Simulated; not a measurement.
This geometry of C3H4O2 (9 atoms, charge 0, multiplicity 1) is a first-order saddle point.

The calculation used RKS PBE-D4/6-31G.

```xyz
9
Properties=species:S:1:pos:R:3
O -0.179 1.627 1.560
C 0.428 1.152 0.577
C 0.618 -0.308 0.320
C -0.190 -1.063 -0.453
O -1.341 -0.658 -1.120
H 0.885 1.843 -0.175
H 1.472 -0.789 0.808
H -0.013 -2.123 -0.644
H -1.591 0.272 -0.891
```

Problem. Which two structures does it join? (They come from a converged band through this point; their orientation in space is the band's.)

Solution. No bond is made or broken. The dihedral O1–C2–C3–C4 goes from 0 to 180°.

Initial state:

```xyz
9
Properties=species:S:1:pos:R:3
O -0.742 1.597 0.175
C 0.468 1.146 0.182
C 0.774 -0.242 0.009
C -0.267 -1.138 -0.173
O -1.559 -0.759 -0.195
H 1.294 1.866 0.328
H 1.807 -0.590 0.020
H -0.122 -2.213 -0.312
H -1.565 0.288 -0.051
```

Final state:

```xyz
9
Properties=species:S:1:pos:R:3
O 1.531 1.995 0.361
C 0.578 1.193 0.195
C 0.721 -0.237 0.007
C -0.319 -1.104 -0.172
O -1.665 -0.816 -0.210
H -0.474 1.593 0.189
H 1.735 -0.643 0.010
H -0.172 -2.177 -0.311
H -1.846 0.151 -0.087
```

Problem. How far does it lie above each of them?

Solution. 107.7 kJ/mol above the first and 50.9 kJ/mol above the second. This is the barrier of this one path; another mechanism may lie lower. Limits of this set-up: no polarisation functions.

Run time: 2.1 min on 1 thread of AMD EPYC 7R43 64-Core Processor (Zen 3), with other jobs on the host, peak memory 0.12 GiB.
